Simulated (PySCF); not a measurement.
Does the answer move with the share of exact exchange?

Compound: C3H8S2.
SMILES: `CSCCS`

Torsions of this conformer, `[CH3:1][S:2][CH2:3][CH2:4][SH:5]`: C1–S2–C3–C4 65°, S2–C3–C4–S5 61°, H–S5–C4–C3 -48°.

PySCF, def2-SVPD basis, density fitting, gas phase, PBE0-D3(BJ)/def2-SVP geometry; singlet excitations by full TDDFT with frozen cores, triplets by Tamm–Dancoff TDDFT and ionisation energies by ΔSCF, from the lowest of the holes tried. One functional is left out:

| functional | exact exchange (%) | HOMO energy (eV) | LUMO energy (eV) | lowest singlet excitation (eV) | lowest triplet excitation (eV) | dipole moment (D) | mean polarisability (au) | vertical ionisation energy (eV) |
| --- | --- | --- | --- | --- | --- | --- | --- | --- |
| LDA | 0 | -5.55 | -0.59 | 5.02 | 4.86 | 2.614 | 85.2 | 8.33 |
| PBE | 0 | -5.45 | -0.48 | 5.03 | 4.82 | 2.553 | 84.2 | 8.71 |
| PBE0 | 25 | -6.65 | 0.27 | 5.60 | 5.17 | 2.589 | 80.7 | 8.56 |
| BHandHLYP | 50 | -7.72 | 0.84 | 5.81 | 5.36 | 2.542 | 78.6 | 8.71 |

Q: Predict the row of B3LYP (20 % exact exchange) by straight lines through the other rows, and check it.

A: 
```csv
property,line,computed,computed − line,"PBE0 (25 %), for comparison"
HOMO energy (eV),-6.40,-6.42,-0.02,-6.65
LUMO energy (eV),0.04,0.00,-0.04,0.27
lowest singlet excitation (eV),5.39,5.43,+0.04,5.60
lowest triplet excitation (eV),5.07,5.09,+0.02,5.17
dipole moment (D),2.574,2.507,-0.067,2.589
mean polarisability (au),82.0,81.7,-0.3,80.7
vertical ionisation energy (eV),8.58,8.51,-0.07,8.56
```

Q: Which of these properties follows the share of exact exchange most closely, and which least?

A: Most closely the HOMO energy, least the vertical ionisation energy; the correlations over the tabulated rows are HOMO energy -0.999, LUMO energy 0.994, lowest triplet excitation 0.989, mean polarisability -0.979, lowest singlet excitation 0.975, dipole moment -0.531, vertical ionisation energy 0.480. The HOMO energy moves by -0.445 eV for every 10 %. Functionals with the same share still differ in their other parts: at 0 % LDA and PBE differ by 0.10 eV in it.

Wall time of the runs with 13 atoms in the input: TDDFT LDA/def2-SVPD, 62 s; TDDFT PBE/def2-SVPD, 66 s; TDDFT B3LYP/def2-SVPD, 86 s; TDDFT PBE0/def2-SVPD, 1.9 min; TDDFT BHandHLYP/def2-SVPD, 2.1 min. They ran on one thread (processor not recorded). The times give a sense of scale, and aren't a controlled comparison.
